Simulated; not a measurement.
Breaking the Si1–Si2 bond in Si2H6 (SMILES [SiH3][SiH3]) (multiplicity 1 held, fragments rigid). Energies count from the point at 2.344 Å.
Geometry at that point (charge 0, multiplicity 1):
```xyz
8

Si    -1.1682     0.0953    -0.0150
Si     1.1682    -0.0953     0.0150
H     -1.7482    -0.8430    -1.0066
H     -1.5671     1.4766    -0.3797
H     -1.7275    -0.2222     1.3216
H      1.5671    -1.4766     0.3797
H      1.7482     0.8430     1.0066
H      1.7275     0.2222    -1.3216
```

Signs of static correlation in cc-pV(D+d)Z, with CASSCF(2,2), from runs.

```csv
R (Å),T1 of restricted CCSD,⟨S²⟩ of UHF,largest double amplitude of restricted CCSD,weight of the CASSCF reference in MRCISD,CASSCF natural occupations
1.875,0.013,0.000,0.032,0.890,1.98 0.02
2.110,0.013,0.000,0.031,0.891,1.99 0.01
2.344,0.012,0.000,0.035,0.891,1.98 0.02
2.579,0.012,0.000,0.057,0.891,1.97 0.03
2.813,0.012,0.000,0.087,0.892,1.95 0.05
3.165,0.012,0.108,0.149,0.892,1.90 0.10
3.516,0.014,0.619,0.227,0.892,1.81 0.19
4.103,0.019,0.910,___,0.892,1.56 0.44
4.689,0.024,0.983,___,0.893,1.32 0.68
5.392,0.026,1.003,0.692,0.893,1.14 0.86
6.330,0.027,1.007,0.789,0.893,1.04 0.96
7.502,0.026,1.008,0.830,0.893,1.01 0.99
```

### Question
Fill in the missing entries.

### Answer

- 4.103, largest double amplitude of restricted CCSD: 0.386
- 4.689, largest double amplitude of restricted CCSD: 0.548

Doubts at one or more of the structures used: a restricted determinant that unrestricted orbitals would lower (R-CCSD(T)/cc-pV(D+d)Z); other coupled-cluster roots lie near (R-CCSD(T)/cc-pV(D+d)Z); a spin-contaminated determinant (U-CCSD(T)/cc-pV(D+d)Z); T1 above 0.05 (U-CCSD(T)/cc-pV(D+d)Z).
